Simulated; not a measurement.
in.yaml

```yaml
crystal:
  periodic: [false, false, false]
  atoms:
    - {symbol: Cl, position_ang: [0.000000, -0.224086, 2.635143]}
    - {symbol: Al, position_ang: [0.000000, 0.584034, 0.694320]}
    - {symbol: Ga, position_ang: [0.000000, -0.116013, -1.564060]}
    - {symbol: H, position_ang: [0.000000, 0.272997, -3.082122]}
basis:
  gaussian: {orbitals: cc-pVDZ, point_charges: [{charge: -0.50, position_ang: [4.490, -0.107, -0.042]}]}
total_charge: 1
magnetization: {spin_polarized: false, initial_magnetization: 1}
correlation: {method: sc_nevpt2, electrons: outside_noble_gas, active_space: {window: {electrons: 3, orbitals: 3}, states: [{multiplicity: 3, weights: [1, 1, 1, 1, 1, 1, 1, 1, 1, 1, 1, 1, 1, 1, 1, 1, 1, 1, 1, 1, 1, 1, 1, 1, 1, 1, 1, 1, 1, 1]}]}}
scf: {lower_state_search: full}
```

```sh
$ dft run in.yaml --threads 1 --pin off --events-out ev --progress --plain --max-ram 2393MiB
```

**Question.** One thing in this input was set wrong on purpose, beside settings that are merely unusual. What is the gravest fault, and what does the program do?

**Answer.** Impossible set of states or weights. How the run ends: stopped by an error.
```
1306 factors; integrals over basis functions are off by at most 1.9e-7 eV
mean field evaluation 1: about -71428.0854 eV, gradient 2.6e1 eV
mean field evaluation 2: about -71428.0902 eV, gradient 2.6e1 eV
mean field evaluation 4: about -71431.5273 eV, gradient 2.1e0 eV
mean field evaluation 8: about -71431.5914 eV, gradient 1.0e-2 eV
mean field evaluation 16: about -71431.5753 eV, gradient 4.4e-1 eV
mean field evaluation 32: about -71431.5338 eV, gradient 2.7e0 eV
mean field evaluation 64: about -71431.5914 eV, gradient 1.2e-5 eV
mean field evaluation 96: about -71407.1842 eV, gradient 5.6e1 eV
mean field evaluation 128: about -71431.5846 eV, gradient 2.6e-1 eV
mean field evaluation 160: about -71431.5914 eV, gradient 2.0e-6 eV
mean field -71431.59143449 eV, -2625.0625671458 hartree, gradient 1.2e-6 eV, S^2 0.750000; 13 other end points of the search recorded, 0 dependent functions left out
reference -71431.59143449 eV, -2625.0625671458 hartree; 31, 30 occupied and 37, 38 virtual orbitals, 1306 factors
Error: 3 electrons in 3 orbitals have no state of multiplicity 3
```

Time and hardware: the run behind this (4 atoms in its input) lasted 8 s of wall time on one thread of Arm Neoverse V2. The host was shared, so the time is rough. The program was a development build.
